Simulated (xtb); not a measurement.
CH, charge +1, quintet, geometry from GFN2-xTB of the parent state (a state made from the parent by changing its charge; the spin is typed, not shown lowest); xtb 6.7.1 with GFN0-xTB.

Here is a job for xtb.
```
$ xtb mol.xyz --gfn 0 --chrg 1 --uhf 4 --json

# file mol.xyz
2

C     -0.00000000    -0.00000000    -0.17146200
H      0.00000000     0.00000000     1.02877202
```

It wrote (shortened):

```
   ID    Z sym.   atoms
    1    6 C      1
    2    1 H      2

           -------------------------------------------------
          |                Calculation Setup                |
           -------------------------------------------------

           -------------------------------------------------
          |                 G F N 0 - x T B                 |
           -------------------------------------------------

          ...................................................
          :                      SETUP                      :
          :.................................................:
          :  # basis functions                   6          :
          :  # atomic orbitals                   6          :
          :  # shells                            4          :
          :  # electrons                         4          :
          :  electronic temp.          300.0000000     K    :
          :  accuracy                    1.0000000          :
          :  -> integral cutoff          0.2500000E+02      :
          :  -> integral neglect         0.1000000E-07      :
          ...................................................

         :::::::::::::::::::::::::::::::::::::::::::::::::::::
         ::                     SUMMARY                     ::
         :::::::::::::::::::::::::::::::::::::::::::::::::::::
         :: total energy              -0.288476467268 Eh    ::
         :: gradient norm              0.018902207464 Eh/a0 ::
         :: HOMO-LUMO gap              6.760560314878 eV    ::
         ::.................................................::
         :: H0 energy                 -1.820461302797 Eh    ::
         :: repulsion energy           0.008012356336 Eh    ::
         :: electrostat energy         1.523994361762 Eh    ::
         :: -> Gsolv                   0.000000000000 Eh    ::
         ::    -> Gsasa                0.000000000000 Eh    ::
         ::    -> Gshift               0.000000000000 Eh    ::
         :: dispersion energy         -0.000021882570 Eh    ::
         :: short-range corr.          0.000000000000 Eh    ::
         :: add. restraining           0.000000000000 Eh    ::
         :: total charge               1.000000000000 e     ::
         :::::::::::::::::::::::::::::::::::::::::::::::::::::

           -------------------------------------------------
          |                Property Printout                |
           -------------------------------------------------

    * Orbital Energies and Occupations

         #    Occupation            Energy/Eh            Energy/eV
      -------------------------------------------------------------
         1        1.0000           -0.6097551             -16.5923
         2        1.0000           -0.4636250             -12.6159
         3        1.0000           -0.3735406             -10.1646
         4        1.0000           -0.3735406             -10.1646 (HOMO)
         5                         -0.1250946              -3.4040 (LUMO)
         6                          0.0742274               2.0198
      -------------------------------------------------------------
                  HL-Gap            0.2484460 Eh            6.7606 eV
             Fermi-level            0.0000000 Eh            0.0000 eV

     #   Z          covCN         q      C6AA      α(0)
     1   6 C        0.887     0.615    22.897     7.970
     2   1 H        0.887     0.385     0.505     1.112

 Mol. C6AA /au·bohr⁶  :         30.195083
 Mol. C8AA /au·bohr⁸  :        795.339697
 Mol. α(0) /au        :          9.082048

Wiberg/Mayer (AO) data.
largest (>0.10) Wiberg bond orders for each atom

 ---------------------------------------------------------------------------
     #   Z sym  total        # sym  WBO       # sym  WBO       # sym  WBO
 ---------------------------------------------------------------------------
     1   6 C    0.515 --     2 H    0.515
     2   1 H    0.515 --     1 C    0.515
 ---------------------------------------------------------------------------

Topologies differ in total number of bonds
Writing topology from bond orders to xtbtopo.mol

 dipole moment from electron density (au)
     X       Y       Z
   0.0000   0.0000   1.0098  total (Debye):    2.567

           -------------------------------------------------
          | TOTAL ENERGY               -0.288476467268 Eh   |
          | GRADIENT NORM               0.018902207464 Eh/α |
          | HOMO-LUMO GAP               6.760560314878 eV   |
           -------------------------------------------------

normal termination of xtb
```
